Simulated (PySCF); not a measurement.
# [C4]+, doublet: data card

These are results of UPBE0/[C def2-TZVP], no relativity, density fitting, PySCF, not measurements.

The structure is a minimum.

- Point group: C2v
- Bond lengths: C–C 1.366 Å (×2), C–C 1.494 Å (×2), C–C 1.581 Å
- Bond angles: C–C–C 54.6° (×2), C–C–C 58.1° (×2), C–C–C 63.9°, C–C–C 70.7°, C–C–C 112.7° (×2)
- Spin squared ⟨S²⟩: 0.757
- Rotational symmetry number: 2
- Zero-point energy: 32.0 kJ/mol
- Principal quadrupole moments (Buckingham, traceless) about the centre of mass: -1.38, 0.09, 1.29 D Å
- Rotational constants: 1.124, 0.4944, 0.3433 cm⁻¹
- Dipole moment about the centre of mass: 1.31 D
- Entropy at 298.15 K and 1 bar (electronic part: spin only): 257.0 J/(mol K)
- Principal polarisabilities: 20.7, 32.6, 49.3 bohr³
- Heat capacity Cp at 298.15 K: 51.0 J/(mol K)
- Highest occupied level (β): -15.88 eV
- Lowest empty level (β): -12.79 eV
- Enthalpy at 298.15 K above 0 K: 11.87 kJ/mol

Harmonic modes (masses in u: C 12.000):
| symmetry | ω (cm⁻¹) | IR (km/mol) | μ (u) |
| --- | --- | --- | --- |
| b1 | 375 | 9.7 | 12.00 |
| a1 | 523 | 15.4 | 12.00 |
| b2 | 596 | 67.1 | 12.00 |
| a1 | 1170 | 98.1 | 12.00 |
| b2 | 1277 | 0.3 | 12.00 |
| a1 | 1409 | 9.1 | 12.00 |

In C2v the vibrations span b1 + 3a1 + 2b2. Here b1 is antisymmetric to the molecular plane and b2 lies in it.

Charges (e):
```
atom  Mulliken  Löwdin  polar tensor  spin (Mulliken)  Mayer order to C1
  C1      0.22    0.20          0.11             0.08                  –
  C2      0.33    0.32          0.29             0.68               1.34
  C3      0.22    0.20          0.11             0.08               0.96
  C4      0.23    0.28          0.50             0.16               0.97
```
Other Mayer orders above 0.3: C–C 0.37, C–C 0.97, C–C 1.34.

Mulliken populations on C1: s 3.49, p 2.18, d 0.10, f 0.01.

This need not be the most stable arrangement of these atoms. At this level a doublet minimum of Cs symmetry lies 5 kJ/mol below this structure.

The final relaxation and frequency run took 56 s on 4 threads of a shared Arm Neoverse V1 host, with 124 basis functions and 11 gradients; the process peaked at 1.3 GiB.
